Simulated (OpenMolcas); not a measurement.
# A workflow on C3H5Cl (allyl chloride)

Wanted: the energy (singlet C3H5Cl, HF/ANO-S-MB), then a single-point energy (singlet C3H5Cl, CASSCF(4,4)/ANO-S-VDZ), then the energy (singlet C3H5Cl, CASPT2(4,4)/ANO-S-VDZ), then a single-point energy (triplet C3H5Cl, CASPT2(4,4)/ANO-S-VDZ) of C3H5Cl. 

The calculation is run with OpenMolcas 26.06.

## 1. The structure to begin with

The species is C3H5Cl (9 atoms), meant as a singlet with charge 0. As SMILES, `C=CCCl`. Geometry: relaxed at GFN2-xTB. This is one conformer, not always the lowest.

Bond lengths: C1–C2 1.321 Å, C2–C3 1.487 Å, C3–Cl4 1.801 Å, C1–H5 1.076 Å, C1–H6 1.078 Å, C2–H7 1.081 Å, C3–H8 1.089 Å, C3–H9 1.091 Å. Some angles: C1–C2–C3 123.7°, C2–C3–Cl4 109.6°, C1–C2–H7 121.0°, C3–C2–H7 115.3°, C2–C1–H5 121.8°, C2–C1–H6 121.8°, C2–C3–H8 112.0°, C2–C3–H9 111.8°, Cl4–C3–H8 106.8°, Cl4–C3–H9 105.9°.

## 2. A single-point energy at HF/ANO-S-MB (run 1)

input.xyz

```xyz
9

C     -0.302220     1.308180    -0.456630
C      0.379950     0.180650    -0.372400
C      0.088520    -0.887550     0.619870
Cl    -0.420340    -2.385870    -0.239580
H     -0.065220     2.061350    -1.187710
H     -1.120090     1.527530     0.209810
H      1.192540    -0.030220    -1.053630
H     -0.728120    -0.614430     1.286390
H      0.974970    -1.159640     1.193890
```

step1.inp

```
>>> EXPORT MOLCAS_PRINT=2
&GATEWAY
Coord=input.xyz
Basis=ANO-S-MB
Group=NoSym
&SEWARD
&SCF
PrOrbitals=1 1
```

Run with:

```sh
$ export MOLCAS_MEM=1860
$ pymolcas step1.inp > step1.log
```

The program printed (excerpt; [...] marks lines left out):

```text
--- Start Module: gateway ---
[...]
--- Stop Module: gateway /rc=_RC_ALL_IS_WELL_ ---
--- Start Module: seward ---
[...]
      Basis functions           29
--- Stop Module: seward /rc=_RC_ALL_IS_WELL_ ---
--- Start Module: scf ---
[...]
       Convergence after   9 Iterations
[...]
::    Total SCF energy                               -575.6644957513
[...]
      Total spin, S                                     0.0000000000
[...]
      Total electronic charge=   40.000000
      Total            charge=   -0.000000
[...]
      Dipole Moment (debye):
      Origin of the operator (angstrom)=   -0.1638   -0.9791   -0.1373
                   X=  4.5209E-01               Y=  1.0887E+00               Z=  6.8577E-01           Total=  1.3638E+00
      Quadrupole Moment (debye*angstrom):
[...]
--- Stop Module: scf /rc=_RC_ALL_IS_WELL_ ---
[...]
```

Run time: 2 s. Hardware: 1 thread of Arm Neoverse V1, shared host; peak memory 0.37 GiB.

## 3. A single-point energy at CASSCF(4,4)/ANO-S-VDZ (RICD fitting) (run 2)

input.xyz is that of step 2.

step2.input

```
&gateway
 coord
 input.xyz
 basis
 ANO-S-MB
 group
 NoSym

&seward

&rasscf
 fileorb
 $CurrDir/step1.ScfOrb
 spin
 1
 nactel
 4 0 0
 inactive
 18
 ras2
 4
 orblisting
 Nothing
>>> COPY $Project.RunFile RUNFIL1
>>> COPY $Project.RasOrb INPORB

&gateway
 coord
 input.xyz
 basis
 ANO-S-VDZ
 group
 NoSym
 ricd

&seward
>>> COPY $Project.RunFile RUNFIL2

&expbas

&rasscf
 fileorb
 $Project.ExpOrb
 spin
 1
 nactel
 4 0 0
 inactive
 18
 ras2
 4
 orblisting
 Nothing
 orbappear
 Compact
```

Run with:

```sh
$ export MOLCAS_MEM=1860
$ pymolcas step2.input > step2.log
```

The program printed (excerpt; [...] marks lines left out):

```text
--- Start Module: gateway ---
[...]
--- Stop Module: gateway /rc=_RC_ALL_IS_WELL_ ---
[...]
      Basis functions           29
[...]
      Number of active orbitals                  4
[...]
      Spin quantum number                      0.0
[...]
      Active orbitals                            4
[...]
      Number of CSFs                            20
[...]
      Number of root(s) required                 1
[...]
 ###    WARNING: Large orbital rotation.                                     ###
 ###############################################################################
      Molecular orbital  20 of symmetry 1 MO space 2  weight is    0.464538
[...]
      Convergence after 16 iterations
[...]
      printout of CI-coefficients larger than  0.05 for root  1
      energy=    -575.711094
      conf/sym  1111     Coeff  Weight
             1  2200  -0.96839 0.93778
             6  2020   0.20969 0.04397
            14  0202   0.11767 0.01385
      Natural orbitals and occupation numbers for root  1
      sym 1:   1.966458   1.907575   0.092438   0.033529
      ************************************************************************************************************************
      *                                                    Final results                                                     *
[...]
::    RASSCF root number  1 Total energy:   -575.71109409
[...]
      Basis functions           50
[...]
--- Start Module: expbas ---
[...]
--- Stop Module: expbas /rc=_RC_ALL_IS_WELL_ ---
--- Start Module: rasscf ---
[...]
      Convergence after 12 iterations
[...]
      Natural orbitals and occupation numbers for root  1
      sym 1:   1.968165   1.910805   0.089855   0.031175
      ************************************************************************************************************************
      *                                                    Final results                                                     *
[...]
::    RASSCF root number  1 Total energy:   -575.98407333
[...]
      Total electronic charge=   40.000000
      Total            charge=   -0.000000
[...]
      Dipole Moment (debye):
      Origin of the operator (angstrom)=   -0.1638   -0.9791   -0.1373
                   X=  6.4909E-01               Y=  2.2076E+00               Z=  1.0727E+00           Total=  2.5387E+00
      Quadrupole Moment (debye*angstrom):
[...]
--- Stop Module: rasscf /rc=_RC_ALL_IS_WELL_ ---
[...]
```

It took 4.8 s on 1 thread of Arm Neoverse V1, shared host; peak memory 0.37 GiB.

Run 3 isn't shown in full; the table further down has it.

## 4. The triplet: a single-point energy at CASPT2(4,4)/ANO-S-VDZ (RICD fitting, ipea shift 0.25 Eh, pt2 variant SS) (run 4)

step4.input

```
&GATEWAY
  COORD
  9
  angstrom
  C       -0.302220       1.308180      -0.456630
  C        0.379950       0.180650      -0.372400
  C        0.088520      -0.887550       0.619870
  Cl      -0.420340      -2.385870      -0.239580
  H       -0.065220       2.061350      -1.187710
  H       -1.120090       1.527530       0.209810
  H        1.192540      -0.030220      -1.053630
  H       -0.728120      -0.614430       1.286390
  H        0.974970      -1.159640       1.193890
  BASIS=ANO-S-VDZ
  GROUP=NoSym
  RICD

&SEWARD

&RASSCF
  FILEORB=$CurrDir/step2.RasOrb
  SPIN=3
  NACTEL=4 0 0
  INACTIVE=18
  RAS2=4
  ORBLISTING=Nothing
  ORBAPPEAR=Compact

&CASPT2
  IMAGINARY=0.2
```

Run with:

```sh
$ export MOLCAS_MEM=1860
$ pymolcas step4.input > step4.log
```

The program printed (excerpt; [...] marks lines left out):

```text
--- Start Module: gateway ---
[...]
--- Stop Module: gateway /rc=_RC_ALL_IS_WELL_ ---
[...]
      Basis functions           50
[...]
--- Start Module: rasscf ---
[...]
      Number of active orbitals                  4
[...]
      Spin quantum number                      1.0
[...]
      Active orbitals                            4
[...]
      Number of CSFs                            15
[...]
      Number of root(s) required                 1
[...]
      Convergence after 12 iterations
[...]
      printout of CI-coefficients larger than  0.05 for root  1
      energy=    -575.818478
      conf/sym  1111     Coeff  Weight
             1  2uu0  -0.99137 0.98281
            15  0uu2   0.11899 0.01416
      Natural orbitals and occupation numbers for root  1
      sym 1:   1.967722   1.000917   0.999747   0.031614
      ************************************************************************************************************************
      *                                                    Final results                                                     *
[...]
::    RASSCF root number  1 Total energy:   -575.81847760
[...]
      Total electronic charge=   40.000000
      Total            charge=   -0.000000
[...]
      Dipole Moment (debye):
      Origin of the operator (angstrom)=   -0.1638   -0.9791   -0.1373
                   X=  8.1725E-01               Y=  2.1125E+00               Z=  1.0417E+00           Total=  2.4931E+00
      Quadrupole Moment (debye*angstrom):
[...]
--- Stop Module: rasscf /rc=_RC_ALL_IS_WELL_ ---
[...]
--- Start Module: caspt2 ---
[...]
      E2 (Variational):          -0.2276078200
      Total energy:            -576.0460854202
[...]
      Reference weight:           0.91509
[...]
::    CASPT2 Root  1     Total energy:   -576.04608542
[...]
--- Stop Module: caspt2 /rc=_RC_ALL_IS_WELL_ ---
[...]
```

Run time: 2.9 s. Hardware: 1 thread of Arm Neoverse V1, shared host; peak memory 0.082 GiB.

## 5. All runs side by side

```csv
run,level,integral approximation,active rule,partner,energy (Eh),dipole moment (D) of the reference,wall time
1,HF/ANO-S-MB,none,–,base,-575.664496,1.36,2 s
2,"CASSCF(4,4)/ANO-S-VDZ (RICD fitting)",RICD,frontier window,base,-575.984073,2.54,4.8 s
3,"CASPT2(4,4)/ANO-S-VDZ (RICD fitting, ipea shift 0.25 Eh, pt2 variant SS)",RICD,frontier window,base,-576.222586,2.54,2.5 s
4,"CASPT2(4,4)/ANO-S-VDZ (RICD fitting, ipea shift 0.25 Eh, pt2 variant SS)",RICD,frontier window,triplet,-576.046085,2.49,2.9 s
```

## 6. Outcome

| quantity | value |
| --- | --- |
| triplet: total energy | -576.04609 Eh |
| triplet: dipole moment (CASSCF density) | 2.49 D |
| vertical energy of the triplet above the singlet | 4.803 eV |

**Reading.** At this shape the triplet lies 4.80 eV (463 kJ/mol) above the singlet. In run 1 the basis is minimal, so the values are rough. All runs together took 12 s, the longest 4.8 s.
